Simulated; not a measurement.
Born–Oppenheimer molecular dynamics of H3P + N2 (6 atoms, charge 0, multiplicity 1). It goes on from the last frame of an earlier run, with new velocities.

Method: RKS PBE/STO-3G.

| Quantity | Value |
| --- | --- |
| ensemble | NVE (velocity Verlet) |
| time step | 1 fs |
| steps asked | 266 |
| starting velocities drawn for | 300 K |
| seed | 385627 |

First frame:

```xyz
6
Properties=species:S:1:pos:R:3
N -0.314 -0.189 -3.255
N -0.154 0.130 -2.098
P -0.035 0.335 2.005
H -0.226 -1.007 2.509
H 1.107 -0.220 1.433
H -0.800 0.118 0.827
```

(1) What does the run give?

(2) What happens to the structure?

(3) How do temperature and energy run in time?

## Answers

(1) All steps were run.

```json
{
  "steps done": "266",
  "time covered": "266 fs",
  "mean temperature over the second half": "311 K",
  "spread of the potential energy over the second half": "5.5 meV per atom",
  "mean potential energy of the second half above the start": "-0.8 meV per atom"
}
```

The conserved energy stayed within 0.49 meV per atom of its start (net change 0.31 meV per atom), so the integration is sound. A run of 0.27 ps of so small a system gives no equilibrium averages. Limits of this set-up: minimal basis.

(2) The same pairs are bonded in the first frame and the last. Pairs count as bonded within 1.25 times the sum of covalent radii (0.12 Å more for H–H). Another seed would give other details.

(3) 
```json
{"time (fs)": "0.0", "T (K)": "300", "potential energy less start (eV)": "0.000", "conserved less start (meV/atom)": "0.00"}
{"time (fs)": "13.0", "T (K)": "306", "potential energy less start (eV)": "-0.003", "conserved less start (meV/atom)": "-0.03"}
{"time (fs)": "26.0", "T (K)": "377", "potential energy less start (eV)": "-0.040", "conserved less start (meV/atom)": "-0.12"}
{"time (fs)": "39.0", "T (K)": "339", "potential energy less start (eV)": "-0.020", "conserved less start (meV/atom)": "0.08"}
{"time (fs)": "52.0", "T (K)": "345", "potential energy less start (eV)": "-0.022", "conserved less start (meV/atom)": "0.18"}
{"time (fs)": "65.0", "T (K)": "354", "potential energy less start (eV)": "-0.027", "conserved less start (meV/atom)": "0.12"}
{"time (fs)": "78.0", "T (K)": "346", "potential energy less start (eV)": "-0.023", "conserved less start (meV/atom)": "0.20"}
{"time (fs)": "91.0", "T (K)": "327", "potential energy less start (eV)": "-0.013", "conserved less start (meV/atom)": "0.23"}
{"time (fs)": "104.0", "T (K)": "373", "potential energy less start (eV)": "-0.037", "conserved less start (meV/atom)": "0.04"}
{"time (fs)": "117.0", "T (K)": "355", "potential energy less start (eV)": "-0.029", "conserved less start (meV/atom)": "0.00"}
{"time (fs)": "130.0", "T (K)": "319", "potential energy less start (eV)": "-0.010", "conserved less start (meV/atom)": "0.04"}
{"time (fs)": "143.0", "T (K)": "334", "potential energy less start (eV)": "-0.018", "conserved less start (meV/atom)": "-0.06"}
{"time (fs)": "156.0", "T (K)": "260", "potential energy less start (eV)": "0.022", "conserved less start (meV/atom)": "0.18"}
{"time (fs)": "169.0", "T (K)": "228", "potential energy less start (eV)": "0.039", "conserved less start (meV/atom)": "0.29"}
{"time (fs)": "182.0", "T (K)": "252", "potential energy less start (eV)": "0.026", "conserved less start (meV/atom)": "0.13"}
{"time (fs)": "195.0", "T (K)": "229", "potential energy less start (eV)": "0.038", "conserved less start (meV/atom)": "0.19"}
{"time (fs)": "208.0", "T (K)": "223", "potential energy less start (eV)": "0.041", "conserved less start (meV/atom)": "0.18"}
{"time (fs)": "221.0", "T (K)": "254", "potential energy less start (eV)": "0.025", "conserved less start (meV/atom)": "0.15"}
{"time (fs)": "234.0", "T (K)": "217", "potential energy less start (eV)": "0.045", "conserved less start (meV/atom)": "0.36"}
{"time (fs)": "247.0", "T (K)": "223", "potential energy less start (eV)": "0.042", "conserved less start (meV/atom)": "0.45"}
{"time (fs)": "260.0", "T (K)": "283", "potential energy less start (eV)": "0.010", "conserved less start (meV/atom)": "0.27"}
```

The run took 88 s on 1 thread of Arm Neoverse V2, with other jobs on the host, peak memory 0.18 GiB.
